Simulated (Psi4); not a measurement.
**NH (imidogen) at UTPSS/aug-cc-pVTZ**

What is the vertical ionisation energy of NH (imidogen) at UTPSS/aug-cc-pVTZ? 

The calculation is run with Psi4 1.11.

## Step 1: The molecule

NH: 2 atoms, total charge 0, spin state triplet. SMILES: `[NH]`. The bond length is the measured one.

Bond lengths: N1–H2 1.036 Å.

## Step 2: A single-point energy at UTPSS/aug-cc-pVTZ

Contents of input.dat:

```
memory 1600 MB

molecule molecule1 {
  0 3
  N      0.000000     0.000000     0.000000
  H      0.000000     0.000000     1.036210
  symmetry c1
  no_reorient
  no_com
}

set basis aug-cc-pVTZ
set reference uks
set puream true
set e_convergence 1e-09
set d_convergence 1e-08
set scf_type pk
set dft_radial_points 99
set dft_spherical_points 590
set maxiter 100

e = energy("tpss")
```

Run with:

```console
psi4 input.dat output.dat -n 1
```

output.dat, shortened:

```text
[...]
  Running in c1 symmetry.
[...]
  Nuclear repulsion =    3.574797072687968
[...]
  Multiplicity = 3
[...]
  Nalpha       = 5
  Nbeta        = 3
[...]
    Number of basis functions: 69
[...]
   @UKS iter   1:   -55.20338557404096   -4.11337e-01   4.95033e-03 DIIS/ADIIS
[...]
   @UKS iter  10:   -55.25555895067286   -4.40536e-13   5.96976e-10 DIIS
[...]
   @S^2 Observed:                2.006600545E+00
[...]
    Orbital Energies [Eh]
    ---------------------
    Alpha Occupied:
       1A    -14.184260     2A     -0.788355     3A     -0.361863
       4A     -0.296367     5A     -0.296367
    Alpha Virtual:
       6A     -0.019014     7A      0.066292     8A      0.066292
       9A      0.067610    10A      0.088290    11A      0.144502
      12A      0.182119    13A      0.182119    14A      0.301613
      15A      0.325838    16A      0.325838    17A      0.383624
      18A      0.433154    19A      0.433154    20A      0.576571
      21A      0.576571    22A      0.593682    23A      0.624998
      24A      0.773905    25A      0.773905    26A      0.793220
[...]
  @UKS Final Energy:   -55.25555895067286
   => Energetics <=
    Nuclear Repulsion Energy =              3.5747970726879683
    One-Electron Energy =                 -81.6398487863069988
    Two-Electron Energy =                  30.0074509374759586
    DFT Exchange-Correlation Energy =      -7.1979581745297905
    Empirical Dispersion Energy =           0.0000000000000000
    VV10 Nonlocal Energy =                  0.0000000000000000
    Total Energy =                        -55.2555589506728566
[...]
 Multipole Moments:
 ------------------------------------------------------------------------------------
     Multipole            Electronic (a.u.)      Nuclear  (a.u.)        Total (a.u.)
 ------------------------------------------------------------------------------------
 L = 1.  Multiply by 2.5417464519 to convert [e a0] to [Debye]
 Dipole X            :          0.0000000            0.0000000            0.0000000
 Dipole Y            :         -0.0000000            0.0000000           -0.0000000
 Dipole Z            :         -1.3635034            1.9581531            0.5946497
 Magnitude           :                                                    0.5946497
[...]
```

Wall time 8.4 s (1 thread of Intel Xeon 6975P-C (Granite Rapids), shared host); peak memory 0.85 GiB.

## Step 3: The doublet cation at the same level

Contents of hn.in:

```
memory 1600 mb

molecule {
  1 2
  N      0.000000     0.000000     0.000000
  H      0.000000     0.000000     1.036210
  units angstrom
  symmetry c1
}

set basis aug-cc-pVTZ
set reference uks
set puream true
set e_convergence 1e-09
set d_convergence 1e-08
set scf_type pk
set dft_radial_points 99
set dft_spherical_points 590
set maxiter 100

energy("tpss")
```

Run with:

```console
psi4 -i hn.in -o hn.out -n 1
```

hn.out, shortened:

```text
[...]
  Running in c1 symmetry.
[...]
  Nuclear repulsion =    3.574797072687969
[...]
  Multiplicity = 2
[...]
  Nalpha       = 4
  Nbeta        = 3
[...]
    Number of basis functions: 69
[...]
   @UKS iter   1:   -54.74284994912193    4.91991e-02   1.87725e-03 DIIS/ADIIS
[...]
   @UKS iter   9:   -54.75209902251501   -6.96332e-13   9.20186e-10 DIIS
[...]
   @S^2 Observed:                7.529876011E-01
[...]
    Orbital Energies [Eh]
    ---------------------
    Alpha Occupied:
       1A    -14.755838     2A     -1.248191     3A     -0.806412
       4A     -0.763471
    Alpha Virtual:
       5A     -0.710226     6A     -0.277405     7A     -0.150840
       8A     -0.137717     9A     -0.131867    10A     -0.101911
      11A     -0.049601    12A     -0.039227    13A     -0.038778
      14A      0.045177    15A      0.048547    16A      0.082816
      17A      0.147813    18A      0.175538    19A      0.177874
      20A      0.278679    21A      0.288049    22A      0.311875
      23A      0.343209    24A      0.492651    25A      0.493482
[...]
  @UKS Final Energy:   -54.75209902251501
   => Energetics <=
    Nuclear Repulsion Energy =              3.5747970726879688
    One-Electron Energy =                 -77.6866067964043907
    Two-Electron Energy =                  26.1751338375530267
    DFT Exchange-Correlation Energy =      -6.8154231363516153
    Empirical Dispersion Energy =           0.0000000000000000
    VV10 Nonlocal Energy =                  0.0000000000000000
    Total Energy =                        -54.7520990225150115
[...]
 Multipole Moments:
 ------------------------------------------------------------------------------------
     Multipole            Electronic (a.u.)      Nuclear  (a.u.)        Total (a.u.)
 ------------------------------------------------------------------------------------
 L = 1.  Multiply by 2.5417464519 to convert [e a0] to [Debye]
 Dipole X            :          0.0000000            0.0000000            0.0000000
 Dipole Y            :          0.0000000            0.0000000            0.0000000
 Dipole Z            :         -0.1388727            0.9063969            0.7675242
 Magnitude           :                                                    0.7675242
[...]
```

Wall time 7.8 s (1 thread of Intel Xeon 6975P-C (Granite Rapids), shared host); peak memory 0.85 GiB.

## Step 4: Outcome

Level: UTPSS/aug-cc-pVTZ.

| quantity | value |
| --- | --- |
| triplet NH: total energy | -55.25556 Eh |
| triplet NH: dipole moment | 1.51 D |
| triplet NH: HOMO energy (highest over α and β) | -8.06 eV |
| triplet NH: LUMO energy (lowest over α and β) | -3.67 eV |
| triplet NH: ⟨S²⟩ | 2.007 |
| doublet cation: total energy | -54.75210 Eh |
| doublet cation: HOMO energy (highest over α and β) | -20.78 eV |
| doublet cation: LUMO energy (lowest over α and β) | -19.33 eV |
| doublet cation: ⟨S²⟩ | 0.753 |
| vertical ionisation energy (to the doublet cation) | 13.700 eV |

The vertical ionisation energy comes to 13.70 eV (316 kcal/mol).
